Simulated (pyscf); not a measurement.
**Routes from O=Ta(OH)(OH)–OH (SMILES [O]=[Ta]([OH])([OH])[OH])**

Candidate steps break at most two bonds and form at most two. Each was searched with GFN2-xTB (tblite) first. Structures and frequencies: ωB97X-D3(BJ)/def2-SVP in PySCF. Energies: ωB97M-D3(BJ)/def2-TZVP, kcal/mol, from the reactant's lowest minimum found, singlet surface; ΔG‡ with ideal gas, 1 atm, RRHO with modes under 100 cm⁻¹ raised to 100, one conformer, R ln 2 for chiral ones without a mode under 150 cm⁻¹.

```
products                     type   ΔE‡     ΔE  ΔG‡ 298 K  ΔG‡ 900 K  ν‡ (cm⁻¹)
-----------------  --------------  ----  -----  ---------  ---------  ---------
O=Ta(OH)(OH)–OH    hydrogen shift  48.0    0.0       45.4       46.4      1943i
O=Ta(=O)–OH + H₂O     elimination  56.5  +88.7          –          –      1355i
```

A dash marks a saddle under its separated products, where this table gives no free-energy barrier. Row 2: On the reactant side the descent ends in a point that may be a rotor saddle (no frequency run), 2.6 kcal/mol over the lowest minimum found and 54.2 kcal/mol under the saddle at ωB97X-D3(BJ)/def2-TZVP. On the product side the descent ends in an adduct with a O–Ta contact, 44.2 kcal/mol under the separated species and 9.4 kcal/mol under the saddle at ωB97X-D3(BJ)/def2-TZVP. 

Plain bond fissions and candidates not yet searched are not listed, and one of them may be faster. Each barrier is that of the saddle found; lower ones may exist. Elements past Kr carry the def2 core potentials, without spin-orbit coupling.
